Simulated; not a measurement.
Input (RI-MP2/def2-TZVPP):
A basis named .json is the Basis Set Exchange file of that set.

Input:
```yaml
crystal:
  periodic: [false, false, false]
  atoms:
    - {symbol: C, position_ang: [-0.01202512, 0.01427588, -0.50049704]}
    - {symbol: N, position_ang: [0.01768870, -0.02099952, 0.73622056]}
    - {symbol: H, position_ang: [0.86542630, 0.31503146, -1.08858367]}
    - {symbol: H, position_ang: [-0.91709646, -0.25369010, -1.06197802]}
basis:
  gaussian:
    orbitals: def2-TZVPP
    fitting: {mean_field: def2-universal-jkfit, correlation: def2-TZVPP-RIFIT.json}
magnetization: {spin_polarized: true, initial_magnetization: 1}
correlation: {method: mp2, electrons: outside_noble_gas}
```

Output:

```
Functional definition: HF
integrals: 0.02 GiB planned
188 factors; integrals over basis functions are off by at most 9.4e-1 eV
212 factors; integrals over basis functions are off by at most 6.6e-1 eV
mean field: 0.11 GiB planned
mean field evaluation 1: about -2541.3102 eV, gradient 1.7e1 eV
mean field evaluation 2: about -2542.7500 eV, gradient 1.0e1 eV
mean field evaluation 4: about -2543.3284 eV, gradient 1.2e0 eV
mean field evaluation 8: about -2543.4200 eV, gradient 3.5e-1 eV
mean field -2543.43234969 eV, -93.4694148506 hartree, gradient 9.2e-7 eV, S^2 0.932140; 0 other end points of the search recorded, 0 dependent functions left out
2 core orbitals not correlated
reference -2543.43234969 eV, -93.4694148506 hartree; 6, 5 occupied and 82, 83 virtual orbitals, 212 factors
second order -8.38528889 eV of doubles, -0.00000000 eV of singles
Total energy: -2551.81763858 eV, -93.7775685335 hartree
```

It need not be the lowest isomer of its formula.

The determinant is spin-contaminated: <S^2> is 0.93 against 0.75 for a pure state.
